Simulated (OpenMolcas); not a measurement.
# A workflow on BClF (SMILES F[B]Cl)

We compute a single-point energy (doublet BClF, ROHF/ANO-RCC-MB), then a single-point energy (doublet BClF, CASSCF(3,3)/ANO-RCC-VDZ), then a single-point energy (doublet BClF, CASPT2(3,3)/ANO-RCC-VDZ), then the energy (singlet BClF+, CASPT2(2,3)/ANO-RCC-VDZ) of BClF. 

The results are computed with OpenMolcas 26.06.

## (1) Starting point

The species is BClF (3 atoms), meant as a doublet with charge 0. SMILES: `F[B]Cl`. The coordinates come from a GFN2-xTB relaxation.

Bond lengths: F1–B2 1.321 Å, B2–Cl3 1.698 Å. Angles: F1–B2–Cl3 118.2°.

## (2) The energy at ROHF/ANO-RCC-MB (DKH2) (run 1)

step1.inp reads:

```
>>> EXPORT MOLCAS_PRINT=2
&GATEWAY
Coord
3
angstrom
F        0.525930       1.064250       0.395700
B       -0.391190       0.306940      -0.178100
Cl      -0.134740      -1.371190      -0.217610
Basis=ANO-RCC-MB
Group=NoSym
&SEWARD
&SCF
UHF
Spin=2
PrOrbitals=0
&RASSCF
FileOrb=$Project.UnaOrb
Spin=2
Nactel=1 0 0
Inactive=15
Ras2=1
OutOrbitals=Canonical
OrbListing=Nothing
```

Command:

```sh
$ export MOLCAS_MEM=1860
$ pymolcas step1.inp > step1.log
```

What it wrote:

```text
--- Start Module: gateway ---
[...]
--- Stop Module: gateway /rc=_RC_ALL_IS_WELL_ ---
[...]
      Basis functions           19
[...]
--- Start Module: scf ---
[...]
       Convergence after  10 Iterations
[...]
::    Total SCF energy                               -585.0454895875
[...]
      Total spin, S                                     0.5013666076
[...]
--- Stop Module: scf /rc=_RC_ALL_IS_WELL_ ---
[...]
--- Start Module: rasscf ---
[...]
      Number of active orbitals                  1
[...]
      Spin quantum number                      0.5
[...]
      Active orbitals                            1
[...]
      Number of CSFs                             1
[...]
      Number of root(s) required                 1
[...]
      Convergence after  7 iterations
[...]
      printout of CI-coefficients larger than  0.05 for root  1
      energy=    -585.044907
      conf/sym  1     Coeff  Weight
             1  u   1.00000 1.00000
      Natural orbitals and occupation numbers for root  1
      sym 1:   1.000000
      ************************************************************************************************************************
      *                                                    Final results                                                     *
[...]
::    RASSCF root number  1 Total energy:   -585.04490683
[...]
      Total electronic charge=   31.000000
      Total            charge=   -0.000000
[...]
      Dipole Moment (debye):
      Origin of the operator (angstrom)=    0.0150   -0.3748   -0.0316
                   X= -8.3475E-01               Y=  4.2389E-01               Z= -4.0449E-01           Total=  1.0199E+00
      Quadrupole Moment (debye*angstrom):
[...]
--- Stop Module: rasscf /rc=_RC_ALL_IS_WELL_ ---
[...]
```

It took 5.1 s on 1 thread of AMD EPYC 7R43 (Zen 3), shared host; peak memory 0.37 GiB.

## (3) A single-point energy at CASSCF(3,3)/ANO-RCC-VDZ (DKH2, RICD fitting) (run 2)

step2.inp reads:

```
&GATEWAY
 Coord
 3
 angstrom
 F        0.525930       1.064250       0.395700
 B       -0.391190       0.306940      -0.178100
 Cl      -0.134740      -1.371190      -0.217610
 Basis=ANO-RCC-MB
 Group=NoSym

&SEWARD

&RASSCF
 FileOrb=$CurrDir/step1.RasOrb
 Spin=2
 Nactel=3 0 0
 Inactive=14
 Ras2=3
 OrbListing=Nothing
>>> COPY $Project.RunFile RUNFIL1
>>> COPY $Project.RasOrb INPORB

&GATEWAY
 Coord
 3
 angstrom
 F        0.525930       1.064250       0.395700
 B       -0.391190       0.306940      -0.178100
 Cl      -0.134740      -1.371190      -0.217610
 Basis=ANO-RCC-VDZ
 Group=NoSym
 RICD

&SEWARD
>>> COPY $Project.RunFile RUNFIL2

&EXPBAS

&RASSCF
 FileOrb=$Project.ExpOrb
 Spin=2
 Nactel=3 0 0
 Inactive=14
 Ras2=3
 OrbListing=Nothing
 OrbAppear=Compact
```

Command:

```sh
$ export MOLCAS_MEM=1860
$ pymolcas step2.inp > step2.log
```

What it wrote:

```text
--- Start Module: gateway ---
[...]
      Basis functions           19
[...]
      Number of active orbitals                  3
[...]
      Spin quantum number                      0.5
[...]
      Active orbitals                            3
[...]
      Number of CSFs                             8
[...]
      Number of root(s) required                 1
[...]
      Convergence after 10 iterations
[...]
      printout of CI-coefficients larger than  0.05 for root  1
      energy=    -585.047081
      conf/sym  111     Coeff  Weight
             1  2u0   0.99866 0.99731
      Natural orbitals and occupation numbers for root  1
      sym 1:   1.996516   0.998111   0.005373
      ************************************************************************************************************************
      *                                                    Final results                                                     *
[...]
::    RASSCF root number  1 Total energy:   -585.04708060
[...]
      Basis functions           31
[...]
      Convergence after 10 iterations
[...]
      Natural orbitals and occupation numbers for root  1
      sym 1:   1.996624   0.998186   0.005191
      ************************************************************************************************************************
      *                                                    Final results                                                     *
[...]
::    RASSCF root number  1 Total energy:   -585.15059915
[...]
      Total electronic charge=   31.000000
      Total            charge=   -0.000000
[...]
      Dipole Moment (debye):
      Origin of the operator (angstrom)=    0.0150   -0.3748   -0.0316
                   X= -1.0161E+00               Y=  2.1144E-01               Z= -5.2459E-01           Total=  1.1629E+00
      Quadrupole Moment (debye*angstrom):
[...]
```

Wall time 7.5 s (1 thread of AMD EPYC 7R43 (Zen 3), shared host); peak memory 0.37 GiB.

## (4) A single-point energy at CASPT2(3,3)/ANO-RCC-VDZ (DKH2, RICD fitting, ipea shift 0.25 Eh, pt2 variant SS) (run 3)

step3.inp reads:

```
&GATEWAY
Coord
3
angstrom
F        0.525930       1.064250       0.395700
B       -0.391190       0.306940      -0.178100
Cl      -0.134740      -1.371190      -0.217610
Basis = ANO-RCC-VDZ
Group = NoSym
RICD
&SEWARD
&RASSCF
FileOrb = $CurrDir/step2.RasOrb
Spin = 2
Nactel = 3 0 0
Inactive = 14
Ras2 = 3
OrbListing = Nothing
OrbAppear = Compact
&CASPT2
Imaginary = 0.2
```

Command:

```sh
$ export MOLCAS_MEM=1860
$ pymolcas step3.inp > step3.log
```

What it wrote:

```text
--- Start Module: gateway ---
[...]
--- Stop Module: gateway /rc=_RC_ALL_IS_WELL_ ---
[...]
      Basis functions           31
[...]
--- Start Module: rasscf ---
[...]
      Number of active orbitals                  3
[...]
      Spin quantum number                      0.5
[...]
      Active orbitals                            3
[...]
      Number of CSFs                             8
[...]
      Number of root(s) required                 1
[...]
      Convergence after  4 iterations
[...]
      printout of CI-coefficients larger than  0.05 for root  1
      energy=    -585.150599
      conf/sym  111     Coeff  Weight
             1  2u0   0.99870 0.99740
      Natural orbitals and occupation numbers for root  1
      sym 1:   1.996624   0.998186   0.005191
      ************************************************************************************************************************
      *                                                    Final results                                                     *
[...]
::    RASSCF root number  1 Total energy:   -585.15059915
[...]
      Total electronic charge=   31.000000
      Total            charge=   -0.000000
[...]
      Dipole Moment (debye):
      Origin of the operator (angstrom)=    0.0150   -0.3748   -0.0316
                   X= -1.0161E+00               Y=  2.1145E-01               Z= -5.2459E-01           Total=  1.1629E+00
      Quadrupole Moment (debye*angstrom):
[...]
--- Stop Module: rasscf /rc=_RC_ALL_IS_WELL_ ---
[...]
--- Start Module: caspt2 ---
[...]
      E2 (Variational):          -0.1930278014
      Total energy:            -585.3436269549
[...]
      Reference weight:           0.93496
[...]
::    CASPT2 Root  1     Total energy:   -585.34362695
[...]
--- Stop Module: caspt2 /rc=_RC_ALL_IS_WELL_ ---
[...]
```

Wall time 3.9 s (1 thread of AMD EPYC 7R43 (Zen 3), shared host); peak memory 0.079 GiB.

## (5) The singlet cation: the energy at CASPT2(2,3)/ANO-RCC-VDZ (DKH2, RICD fitting, ipea shift 0.25 Eh, pt2 variant SS) (run 4)

step4.inp reads:

```
* BClF CASPT2
>>> EXPORT MOLCAS_PRINT=2
&GATEWAY
Coord
3
angstrom
F        0.525930       1.064250       0.395700
B       -0.391190       0.306940      -0.178100
Cl      -0.134740      -1.371190      -0.217610
Basis
ANO-RCC-VDZ
Group
NoSym
RICD
&SEWARD
&RASSCF
FileOrb
$CurrDir/step2.RasOrb
Spin
1
Nactel
2 0 0
Inactive
14
Ras2
3
OrbListing
Nothing
OrbAppear
Compact
&CASPT2
Imaginary
0.2
```

Command:

```sh
$ export MOLCAS_MEM=1860
$ pymolcas step4.inp > step4.log
```

What it wrote:

```text
--- Start Module: gateway ---
[...]
--- Stop Module: gateway /rc=_RC_ALL_IS_WELL_ ---
[...]
      Basis functions           31
[...]
--- Start Module: rasscf ---
[...]
      Number of active orbitals                  3
[...]
      Spin quantum number                      0.0
[...]
      Active orbitals                            3
[...]
      Number of CSFs                             6
[...]
      Number of root(s) required                 1
[...]
      Convergence after 17 iterations
[...]
      printout of CI-coefficients larger than  0.05 for root  1
      energy=    -584.791410
      conf/sym  111     Coeff  Weight
             1  200   0.98771 0.97557
             4  020  -0.15405 0.02373
      Natural orbitals and occupation numbers for root  1
      sym 1:   1.951140   0.047462   0.001398
      ************************************************************************************************************************
      *                                                    Final results                                                     *
[...]
::    RASSCF root number  1 Total energy:   -584.79140998
[...]
      Total electronic charge=   30.000000
      Total            charge=    1.000000
[...]
      Dipole Moment (debye):
      Origin of the operator (angstrom)=    0.0150   -0.3748   -0.0316
                   X= -2.7966E+00               Y=  1.3356E+00               Z= -1.3641E+00           Total=  3.3861E+00
      Center of Charge (angstrom)
[...]
--- Stop Module: rasscf /rc=_RC_ALL_IS_WELL_ ---
[...]
--- Start Module: caspt2 ---
[...]
      E2 (Variational):          -0.1970610609
      Total energy:            -584.9884710408
[...]
      Reference weight:           0.93100
[...]
::    CASPT2 Root  1     Total energy:   -584.98847104
[...]
--- Stop Module: caspt2 /rc=_RC_ALL_IS_WELL_ ---
[...]
```

It took 4.2 s on 1 thread of AMD EPYC 7R43 (Zen 3), shared host; peak memory 0.079 GiB.

## (6) The series

| run | level | integral approximation | active rule | partner | energy (Eh) | dipole moment (D) of the reference | wall time |
| --- | --- | --- | --- | --- | --- | --- | --- |
| 1 | ROHF/ANO-RCC-MB (DKH2) | none | – | base | -585.044907 | 1.02 | 5.1 s |
| 2 | CASSCF(3,3)/ANO-RCC-VDZ (DKH2, RICD fitting) | RICD | frontier window | base | -585.150599 | 1.16 | 7.5 s |
| 3 | CASPT2(3,3)/ANO-RCC-VDZ (DKH2, RICD fitting, ipea shift 0.25 Eh, pt2 variant SS) | RICD | frontier window | base | -585.343627 | 1.16 | 3.9 s |
| 4 | CASPT2(2,3)/ANO-RCC-VDZ (DKH2, RICD fitting, ipea shift 0.25 Eh, pt2 variant SS) | RICD | frontier window | cation | -584.988471 | – | 4.2 s |

## (7) What came out

| quantity | value |
| --- | --- |
| singlet cation: total energy | -584.98847 Eh |

In run 1 the basis is minimal, so the values are rough. All runs together took 21 s, the longest 7.5 s.
